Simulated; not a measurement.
Input file:

```yaml
crystal:
  periodic: [false, false, false]
  atoms:
    - {symbol: B, position_ang: [0.000000, 0.000000, 0.000000]}
    - {symbol: Al, position_ang: [0.000000, 0.000000, 2.023407]}
basis:
  gaussian: {orbitals: def2-SVPD}
magnetization: {spin_polarized: false}
hamiltonian: {pseudopotentials: {relativity: scalar}}
correlation: {method: ccsd_t, electrons: all, diis_vectors: 4}
```

```sh
$ dft run in.yaml --threads 1 --pin off --events-out ev --progress --plain --max-ram 2393MiB
```

Task: Roughly how long does this take on 1 thread of Intel Xeon Platinum 8488C, shared host, and how much host memory?

Result: 6.5 s wall and 0.17 GiB.

```
411 factors; integrals over basis functions are off by at most 7.8e-4 eV
mean field evaluation 1: about -7256.2384 eV, gradient 5.0e0 eV
mean field evaluation 2: about -7256.2395 eV, gradient 5.0e0 eV
mean field evaluation 4: about -7256.4887 eV, gradient 1.3e0 eV
mean field evaluation 8: about -7256.5408 eV, gradient 9.2e-2 eV
mean field evaluation 16: about -7256.8031 eV, gradient 1.7e-1 eV
mean field evaluation 32: about -7256.5408 eV, gradient 9.9e-2 eV
mean field evaluation 64: about -7256.4859 eV, gradient 2.8e0 eV
mean field evaluation 96: about -7256.7960 eV, gradient 3.4e-1 eV
mean field evaluation 128: about -7256.8021 eV, gradient 1.4e-1 eV
mean field evaluation 160: about -7256.4919 eV, gradient 1.3e0 eV
mean field evaluation 192: about -7256.6355 eV, gradient 3.9e0 eV
mean field -7256.80608529 eV, -266.6827047947 hartree, gradient 1.4e-6 eV, S^2 0.000000; 12 other end points of the search recorded, 0 dependent functions left out; unrestricted orbitals would lower it
mean field evaluation 224: about -7257.0454 eV, gradient 5.2e0 eV
mean field evaluation 256: about -7256.7676 eV, gradient 3.0e-5 eV
mean field evaluation 288: about -7257.5483 eV, gradient 6.5e-1 eV
mean field evaluation 320: about -7257.4465 eV, gradient 1.9e-1 eV
mean field evaluation 352: about -7253.7004 eV, gradient 1.2e1 eV
mean field evaluation 384: about -7258.1773 eV, gradient 1.3e-1 eV
mean field evaluation 416: about -7258.0328 eV, gradient 2.0e-1 eV
mean field evaluation 448: about -7258.0584 eV, gradient 1.1e-2 eV
mean field evaluation 480: about -7256.9729 eV, gradient 5.1e0 eV
mean field evaluation 512: about -7258.1256 eV, gradient 3.7e-1 eV
mean field evaluation 544: about -7256.5410 eV, gradient 1.3e-4 eV
determinant -7256.80608529 eV, -266.6827047947 hartree, with singles and doubles -7260.87237872 eV, -266.8321383218 hartree
determinant -7256.76758057 eV, -266.6812897723 hartree, with singles and doubles -7260.71326475 eV, -266.8262909914 hartree
determinant -7256.54101526 eV, -266.6729636506 hartree, with singles and doubles -7261.13222100 eV, -266.8416873495 hartree
determinant -7256.80608529 eV, -266.6827047947 hartree, with singles and doubles -7260.76424001 eV, -266.8281642977 hartree
determinant -7256.76758057 eV, -266.6812897723 hartree, with singles and doubles -7260.73496083 eV, -266.8270883078 hartree
determinant -7256.54101526 eV, -266.6729636506 hartree, with singles and doubles -7261.11352997 eV, -266.8410004669 hartree
determinant -7256.54101526 eV, -266.6729636506 hartree, with singles and doubles -7261.10921879 eV, -266.8408420340 hartree
determinant -7256.54101526 eV, -266.6729636506 hartree, with singles and doubles -7261.11352375 eV, -266.8410002384 hartree
mean field evaluation 576: about -7256.5349 eV, gradient 5.9e-1 eV
unrestricted determinant -7258.18323655 eV, -266.7333141697 hartree, S^2 1.2696
reference -7256.54101526 eV, -266.6729636506 hartree; 9, 9 occupied and 35, 35 virtual orbitals, 411 factors
second order -3.54243107 eV of doubles, -0.00000000 eV of singles
cycle   1  -4.57251304 eV  change    1.7e-6 eV  update   1.8e-6
perturbative correction -0.32869066 eV, -0.0120791589 hartree
Total energy: -7261.44221895 eV, -266.8530795642 hartree
Relativity: scalar
```
